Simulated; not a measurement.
Input file for the program: U-wB97X-V/cc-pV(T+d)Z on ClHO (SMILES OCl), a point of a bond scan (R = 1.702 Å). Files ending in .json are basis or fitting sets from the Basis Set Exchange.

Input:
```yaml
crystal:
  periodic: [false, false, false]
  atoms:
    - {symbol: O, position_ang: [-1.01727942, 0.43040476, 0.00000000]}
    - {symbol: Cl, position_ang: [0.57069176, -0.18081125, 0.00000000]}
    - {symbol: H, position_ang: [-1.56352451, -0.36944682, 0.00000000]}
basis:
  gaussian:
    orbitals: cc-pV_T+d_Z.json
hamiltonian:
  xc: {name: wB97X-V}
magnetization: {spin_polarized: true, initial_magnetization: 0}
```

Program output:

```
WARN dft: RAYON_NUM_THREADS=1 ignored (pool sized by the plan → 1); use --threads N
Functional definition: wB97X-V
integrals: 0.02 GiB planned
549 factors; their error is unknown
integrals: 0.06 GiB planned
88 factors; integrals over basis functions are off by at most 7.6e-5 eV
mean field: 0.32 GiB planned
mean field evaluation 1: about -14581.4950 eV, gradient 2.1e1 eV
mean field evaluation 2: about -14581.3886 eV, gradient 2.3e1 eV
mean field evaluation 4: about -14582.9337 eV, gradient 4.0e-1 eV
mean field evaluation 8: about -14582.9355 eV, gradient 9.1e-3 eV
mean field evaluation 16: about -14582.9355 eV, gradient 2.2e-5 eV
mean field -14582.93553426 eV, -535.9129962152 hartree, gradient 2.2e-5 eV, S^2 0.000000; 0 other end points of the search recorded, 0 dependent functions left out
reference -14582.93553323 eV, -535.9129961775 hartree; 13, 13 occupied and 70, 70 virtual orbitals, 549 factors
Total energy: -14582.93553323 eV, -535.9129961775 hartree
```

Self-consistency was reached.

Cost: around 2.7 core-seconds (rough).
